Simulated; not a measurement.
hcp Co was calculated with PBEsol (PAW).

Settings: plane-wave cutoff 500 eV, 5×5×5 k mesh, Fermi–Dirac smearing 0.1 eV, cell of 36 sites, scalar-relativistic PAW data made under PBE.

### Question
Estimate the vacancy formation energy and vacancy formation energy before relaxation that the calculation returns.

### Answer

* **vacancy formation energy**: 2.19 eV
* **vacancy formation energy before relaxation**: 2.19 eV

Note: energies are extrapolated to zero smearing, and mesh and cell size move such values by some hundredths of an eV or more.

The computed numbers hold no vibrational or temperature effects.

The result took around 30 core-minutes (rough).

The program is an electronic-structure code.
